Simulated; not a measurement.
System: sum formula AlO$_{2}$ClH$_{2}$ (charge 0, singlet). 
Coordinates optimised at B3LYP-D3(BJ)/def2-TZVP:
```xyz
6

O      1.3400    -1.3884    -0.0862
Al    -0.0362    -0.4126    -0.0247
O     -1.5733    -1.1005    -0.0630
Cl     0.1071     1.6688     0.1001
H      2.2354    -1.0481    -0.0676
H     -1.7190    -2.0463    -0.1196
```


Quantity: enthalpy of formation at 298 K (from the atomisation energy, B3LYP-D3(BJ)/def2-TZVP harmonic zero-point and thermal terms from the program, and the atoms' enthalpies of formation in the G2/97 table; no spin-orbit terms, and no core term in the frozen-core levels), in kJ/mol. Correlated levels leave the core frozen unless marked. UHF or UKS for open shells. Spin-orbit coupling is left out. Non-relativistic unless marked X2C. The coupled-cluster limit lacks core correlation, which all-electron functionals hold. CBS marks a two-point X^-3 extrapolation of the correlation energy; Hartree-Fock from the larger set (for Q and 5 zeta extrapolated as (X+1)exp(-9√X)). [CCSD(T)-MP2]/basis is that difference in the basis named.

| level | program | enthalpy of formation at 298 K (kJ/mol) | minus last row |
|---|---|---|---|
| HF/aug-cc-pV(D+d)Z | unnamed code | -157.3 | 718.1 |
| HF/aug-cc-pV(T+d)Z | unnamed code | -190.3 | 685.1 |
| HF/cc-pV(Q+d)Z | unnamed code | -196.4 | 679.0 |
| HF/cc-pV(5+d)Z | unnamed code | -197.1 | 678.3 |
| BLYP-D3(BJ)/def2-TZVPD | unnamed code + dftd3 | -823.5 | 51.9 |
| r2SCAN-D3(BJ)/def2-TZVPD | unnamed code + dftd3 | -856.6 | 18.8 |
| B3LYP-D3(BJ)/def2-TZVPD | unnamed code + dftd3 | -816.3 | 59.1 |
| PBE0-D4/def2-TZVP | unnamed code + dftd4 | -802.3 | 73.1 |
| PBE0/def2-TZVP | unnamed code | -793.1 | 82.3 |
| PBE0/def2-TZVPD | unnamed code | -796.6 | 78.8 |
| wB97M-V/def2-TZVPD | unnamed code | -849.6 | 25.8 |
| B2PLYP-D3(BJ)/def2-TZVPD | unnamed code + dftd3 | -823.2 | 52.2 |
| MP2/6-31G* | unnamed code | -666.9 | 208.5 |
| MP2/cc-pV(Q+d)Z | unnamed code | -936.9 | -61.5 |
| MP2/cc-pV(5+d)Z | unnamed code | -955.0 | -79.6 |
| CCSD/STO-3G | unnamed code | -531.2 | 344.2 |
| CCSD/6-31G | unnamed code | -279.8 | 595.6 |
| CCSD(T)/6-31G | unnamed code | -290.8 | 584.6 |
| X2C-CCSD(T)/cc-pVTZ-DK | unnamed code | -767.2 | 108.2 |
| RI-MP2/CBS(aug-cc-pV(T+d)Z,aug-cc-pV(Q+d)Z)+[CCSD(T)-MP2]/aug-cc-pV(Q+d)Z | unnamed code | -876.5 | -1.1 |
| CCSD(T)/CBS(cc-pV(Q+d)Z,cc-pV(5+d)Z) | unnamed code | -875.4 | 0.0 |
